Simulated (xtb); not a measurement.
C₃H₉N, triplet, at the geometry of the source list (a higher spin typed on purpose: for a closed-shell molecule this is an excited state). Base run: GFN2-xTB run with xtb 6.7.1.

Geometry (Å):
```xyz
13

C     -0.3576     1.3002     0.2948
N     -0.1368    -0.1232     0.4387
C      1.2668    -0.4527     0.3092
C     -0.9420    -0.8770    -0.4987
H     -0.0667     1.6780    -0.6989
H      0.2214     1.8288     1.0504
H     -1.4134     1.5147     0.4525
H      1.6737    -0.2001    -0.6835
H      1.3991    -1.5203     0.4774
H      1.8316     0.0911     1.0647
H     -0.6929    -0.6548    -1.5491
H     -0.7905    -1.9410    -0.3235
H     -1.9927    -0.6436    -0.3341
```
Charge 0, spin multiplicity 3.
All else is at xtb's defaults.
Base energy -13.50872 Eh.

Each row names what was changed in the base input (with any setting that the change needs).

```tsv
change	ΔE vs base (kcal/mol)	SCF cycles	dipole (D)
base	0.000	9	1.01
charge = 0; multiplicity = 7	694.5	12	0.30
charge = 0; multiplicity = 5	344.7	14	0.66
charge = 0; multiplicity = 1	-261.0	8	0.94
charge = 1; multiplicity = 2	41.43	9	-
charge = 2; multiplicity = 3	524.0	11	-
charge = -1; multiplicity = 2	-149.4	9	-
charge = 1; multiplicity = 4	342.2	13	-
```

All states are at the same geometry, so the differences are vertical. In GFN-xTB differences between charges lack an empirical shift and aren't ionisation energies, and spin states lack spin polarisation.
